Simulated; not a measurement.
Job for the program: R-CCSD(T)/def2-SVPD on Si2H6 (SMILES [SiH3][SiH3]) with ghost functions, monomers drawn apart or pushed together.

Input:
```yaml
crystal:
  periodic: [false, false, false]
  atoms:
    - {symbol: Si, position_ang: [0.81088401, -1.03768685, 4.02036233]}
    - {symbol: Si, position_ang: [-0.71773228, 0.73859480, 4.11933963]}
    - {symbol: H, position_ang: [2.10548143, -0.65502581, 4.63313479]}
    - {symbol: H, position_ang: [1.08039901, -1.42958313, 2.61000839]}
    - {symbol: H, position_ang: [0.27973439, -2.23077107, 4.72206835]}
    - {symbol: H, position_ang: [-0.95025745, 1.08880426, 5.54208359]}
    - {symbol: H, position_ang: [-2.00512510, 0.34323942, 3.50360440]}
    - {symbol: H, position_ang: [-0.17590211, 1.92238889, 3.41380320]}
basis:
  gaussian:
    orbitals: def2-SVPD
    ghost_atoms:
      - {symbol: Br, position_ang: [-0.49929743, 0.26644676, -0.20399063]}
      - {symbol: H, position_ang: [0.26136496, -0.57131658, 0.66736226]}
magnetization: {spin_polarized: false}
correlation: {method: ccsd_t, electrons: outside_noble_gas}
scf: {lower_state_search: off}
```

It printed:

```
Functional definition: HF
[...]
these checks for a lower state are left out or cut short: stability, starts, cluster_reference, orbital_swaps, neighbouring_geometries, increment
integrals: 0.33 GiB planned
1244 factors; integrals over basis functions are off by at most 8.8e-4 eV
mean field: 0.39 GiB planned
mean field evaluation 1: about -15813.2425 eV, gradient 1.3e1 eV
mean field evaluation 2: about -15813.2435 eV, gradient 1.3e1 eV
mean field evaluation 4: about -15814.2818 eV, gradient 6.4e-1 eV
mean field evaluation 8: about -15814.2851 eV, gradient 2.5e-2 eV
mean field -15814.28513064 eV, -581.1642592436 hartree, gradient 6.6e-6 eV, S^2 0.000000; 0 other end points of the search recorded, 0 dependent functions left out
10 core orbitals not correlated
reference -15814.28513064 eV, -581.1642592436 hartree; 7, 7 occupied and 128, 128 virtual orbitals, 1244 factors
second order -6.06530564 eV of doubles, -0.00000000 eV of singles
coupled cluster: 0.85 GiB planned
cycle   1  -7.11265863 eV  change    -1.0e0 eV  update   7.5e-2
cycle   2  -7.47722840 eV  change   -3.6e-1 eV  update   2.5e-2
cycle   3  -7.48956735 eV  change   -1.2e-2 eV  update   6.3e-3
cycle   4  -7.48644424 eV  change    3.1e-3 eV  update   2.2e-3
cycle   5  -7.48576852 eV  change    6.8e-4 eV  update   6.1e-4
cycle   6  -7.48569742 eV  change    7.1e-5 eV  update   1.6e-4
cycle   7  -7.48569676 eV  change    6.6e-7 eV  update   4.2e-5
cycle   8  -7.48570584 eV  change   -9.1e-6 eV  update   1.1e-5
perturbative correction -0.18960150 eV, -0.0069677265 hartree
Total energy: -15821.96043798 eV, -581.4463215859 hartree
Checks for a lower state left out: stability, starts, cluster_reference, orbital_swaps, neighbouring_geometries, increment
```

The calculation finished and met its thresholds.

Cost: about 11 core-seconds (a rough figure).
